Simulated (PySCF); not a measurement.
Substituent chemical shifts

Parent skeleton `[cH:1]1[cH:2][cH:3][cH:4][cH:5][cH:6]1`; one hydrogen on atom 1 is replaced by X. Hydrogens on one atom are averaged.

PySCF 2.14 calculation with GFN2-xTB structure and GIAO PBE0/pcSseg-1 shieldings; no solvent, one averaged value for each set of equivalent atoms, a single conformation, non-relativistic Hamiltonian.

Chemical shifts δ = σref − σ; ¹³C (186.93 ppm) and ¹H (31.72 ppm) vs TMS, all at this level.

Parent (X = H): C1 133.9, C2/C6 133.9, C3/C5 133.9, C4 133.9, H(C2)/H(C6) 7.66, H(C3)/H(C5) 7.66, H(C4) 7.66 ppm. Effects are Δδ = δ(X) − δ(H), positive for deshielding.

Known members:
```json
{"X": "SSiH3", "C1": "+6.8", "C2/C6": "+7.4", "C3/C5": "+1.0", "C4": "-0.7", "H(C2)/H(C6)": "+0.31", "H(C3)/H(C5)": "-0.05", "H(C4)": "-0.11"}
{"X": "OiPr", "C1": "+30.7", "C2/C6": "-15.0", "C3/C5": "+1.0", "C4": "-9.3", "H(C2)/H(C6)": "-0.62", "H(C3)/H(C5)": "-0.10", "H(C4)": "-0.54"}
{"X": "NMe2", "C1": "+19.1", "C2/C6": "-19.0", "C3/C5": "+0.9", "C4": "-12.8", "H(C2)/H(C6)": "-0.97", "H(C3)/H(C5)": "-0.14", "H(C4)": "-0.69"}
{"X": "N(SiH3)2", "C1": "+24.0", "C2/C6": "-8.4", "C3/C5": "+0.4", "C4": "-8.3", "H(C2)/H(C6)": "-0.57", "H(C3)/H(C5)": "-0.11", "H(C4)": "-0.48"}
{"X": "SCF3", "C1": "+0.6", "C2/C6": "+10.6", "C3/C5": "+1.1", "C4": "+2.8", "H(C2)/H(C6)": "+0.55", "H(C3)/H(C5)": "+0.10", "H(C4)": "+0.17"}
```

Four more derivatives gave (Δδ, ppm):
```json
{"compound": "1", "C1": "+19.6", "C2/C6": "-1.5", "C3/C5": "+1.1", "C4": "-2.1", "H(C2)/H(C6)": "-0.18", "H(C3)/H(C5)": "-0.01", "H(C4)": "-0.13"}
{"compound": "2", "C1": "+28.4", "C2/C6": "-11.8", "C3/C5": "+1.2", "C4": "-7.6", "H(C2)/H(C6)": "-0.59", "H(C3)/H(C5)": "-0.06", "H(C4)": "-0.42"}
{"compound": "3", "C1": "+39.2", "C2/C6": "-12.5", "C3/C5": "+1.8", "C4": "-5.0", "H(C2)/H(C6)": "-0.29", "H(C3)/H(C5)": "+0.00", "H(C4)": "-0.27"}
{"compound": "4", "C1": "+14.7", "C2/C6": "-2.5", "C3/C5": "-0.1", "C4": "-0.8", "H(C2)/H(C6)": "-0.01", "H(C3)/H(C5)": "-0.04", "H(C4)": "-0.10"}
```

**Question.** Their substituents are CH2NH2, F, OSiH3, isopropenyl. Which is which?

**Answer.** 1: X = CH2NH2 (NCc1ccccc1); 2: X = OSiH3 ([SiH3]Oc1ccccc1); 3: X = F (Fc1ccccc1); 4: X = isopropenyl (C=C(C)c1ccccc1).

Timing: 10 timed runs behind this (PBE0/pcSseg-1 NMR shielding; inputs of 12 to 22 atoms) took 12 to 67 s of wall time each (median 32 s), on one thread (processor not recorded).
